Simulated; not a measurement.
Input:

Input:
```yaml
crystal:
  periodic: [false, false, false]
  atoms:
    - {symbol: C, position_ang: [-0.57228123, 0.00747040, -0.00078176]}
    - {symbol: F, position_ang: [0.71108630, -0.07346237, -0.05506023]}
    - {symbol: H, position_ang: [-0.92248287, 0.17658991, 1.10430640]}
    - {symbol: H, position_ang: [-0.90855118, 1.12961277, 0.01268942]}
    - {symbol: H, position_ang: [-1.13505528, -0.68986378, -0.61676320]}
basis:
  gaussian:
    orbitals: cc-pVTZ
hamiltonian:
  xc: pbe
total_charge: 1
magnetization: {spin_polarized: true, initial_magnetization: 1}
correlation: {method: rpa, electrons: outside_noble_gas}
```

Problem. Predict the final energy.

Solution. -139.30387 Eh (RPA@PBE/cc-pVTZ). The basis has 102 functions.
